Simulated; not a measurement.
Job for the program: R-revPBE/def2-TZVPPD on C2H2 (SMILES C#C). Files ending in .json are basis or fitting sets from the Basis Set Exchange.

Input:
```yaml
crystal:
  periodic: [false, false, false]
  atoms:
    - {symbol: C, position_ang: [-0.04712003, 0.55655918, -0.60178301]}
    - {symbol: C, position_ang: [0.31038455, -0.19620092, 0.26016653]}
    - {symbol: H, position_ang: [-0.35388448, 1.20804615, -1.38341801]}
    - {symbol: H, position_ang: [0.60596973, -0.83132838, 1.06888205]}
basis:
  gaussian:
    orbitals: def2-TZVPPD.json
hamiltonian:
  xc: {name: revPBE}
scf: {lower_state_search: off}
```

Q: Give the final energy of this run.

A: -77.3401 hartree.
